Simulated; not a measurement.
## Relaxing Cu3Pd

Theory: DFT PBE, scalar-relativistic, plane waves, PAW. Cutoff 420 eV, Γ-centred k mesh, Gaussian smearing, no spin polarisation in the final step.

Cu3Pd was placed on the BiF3 (D0_3) structure type (Fm-3m, No. 225), with Pd in place of Bi, Cu in place of F, at a guessed volume.

```
Cu Pd
1.0
     0.00000    3.00623    3.00623
     3.00623    0.00000    3.00623
     3.00623    3.00623    0.00000
Cu Pd
3 1
Direct
  0.50000 0.50000 0.50000
  0.25000 0.25000 0.25000
  0.75000 0.75000 0.75000
  0.00000 0.00000 0.00000
```

Cell and atoms relax at zero pressure; the relaxation can't lower the symmetry of the start. After a coarse first stage the cell is made exact in the group found at 0.06 Å.

Energies over the elements count from the elements' standard structures at the same level, with no empirical corrections.

(1) Which crystal results?

(2) What are its volume, energy, density and gap?

Results:

(1) It keeps Fm-3m (No. 225). The result has the BiF3 (D0_3) structure. Conventional cell: a = 5.915 Å. Cu on Wyckoff site b (1 atom of the primitive cell) has 8 Cu at 2.56 Å and 6 Pd at 2.96 Å; Cu on Wyckoff site c (2 atoms of the primitive cell) is coordinated by 4 Cu at 2.56 Å, 4 Pd at 2.56 Å and 6 Cu at 2.96 Å; Pd is coordinated by 8 Cu at 2.56 Å and 6 Cu at 2.96 Å.

Space group Fm-3m (No. 225). a = 5.915 Å, b = 5.915 Å, c = 5.915 Å, α = 90.00°, β = 90.00°, γ = 90.00°
```json
{"atom": "Cu", "site": "4b", "symmetry": "m-3m", "x": "0.5000", "y": "0.0000", "z": "0.0000"}
{"atom": "Cu", "site": "8c", "symmetry": "-43m", "x": "0.2500", "y": "0.7500", "z": "0.7500"}
{"atom": "Pd", "site": "4a", "symmetry": "m-3m", "x": "0.0000", "y": "0.0000", "z": "0.0000"}
```

(2) The volume per atom is 12.93 Å³, the density is 9.53 g/cm³ and the energy over the elements is -0.05 eV/atom. The gap on the 14×14×14 mesh is 0 eV (a metal).

The final run used a 14×14×14 mesh on its 4-atom cell and 0.10 eV smearing. The k mesh leaves about 4 meV/atom of noise in metals. Symmetry constrained the relaxation, so the result can be a saddle point. The steps took roughly 28 core-seconds in all.

Cost: 3 runs of about 0.47 core-minutes in all, on Intel Xeon 6975P-C (Granite Rapids) (shared hosts).